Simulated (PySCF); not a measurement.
# Two-dimensional NMR puzzle

Compound of formula C$_{3}$H$_{5}$NO. Correlations simulated from computed shifts and the bond graph:

HSQC (one-bond C–H):
```
  δH    δC
3.21  42.2
1.33  20.7
```

COSY cross peaks (H two or three bonds apart, from the bond graph; peaks can be absent where the dihedral angle is near 90°):
```
  δH    δH
3.21  1.33
```

HMBC (two and three bonds, from the bond graph):
```
  δH           δC
3.21  128.9, 20.7
1.33         42.2
```

Carbons without hydrogens: δ 128.9.

Theoretical values (PySCF): PBE0-D3(BJ)/def2-TZVP structure, shielding tensors at B97-2/pcSseg-2 (GIAO). Non-relativistic Hamiltonian, a single conformation, gas phase, one averaged value for each set of equivalent atoms.

Shifts are taken against calculated references (same method and geometry level): TMS for 1H (31.64 ppm), 13C (185.38 ppm).

Exchangeable hydrogens are left out of these lists.

Which molecule is this?

## Answers

Ethylisocyanate (O=C=NCC).

Atoms are numbered as in `[CH3:1][CH2:2][N:3]=[C:4]=[O:5]` (H(Xn): hydrogen on atom n).

δC 128.9 is C4, a central carbon of a heterocumulene. δC 42.2 is C2, an sp3 CH2 bonded to N (δH 3.21). δC 20.7 is C1, a methyl carbon (δH 1.33). HMBC from δH 3.21 reaches the proton-free carbon C4. COSY links 3.21–1.33.

Shifts are as computed. Against solution values, carbons near 30 ppm lie about +3 ppm off and those near 130 ppm about +7 ppm. Of 1211 compounds with measured shifts, 218 miss one by over three times the rms of a fit or turn the order of signals round; such compounds aren't used in these exercises.

Timing: the B97-2/pcSseg-2 NMR shielding run behind this (10 atoms in its input) needed 25 s of wall time on one thread of Arm Neoverse V1, with a peak memory of 0.88 GiB. The host was shared, so the time is rough.
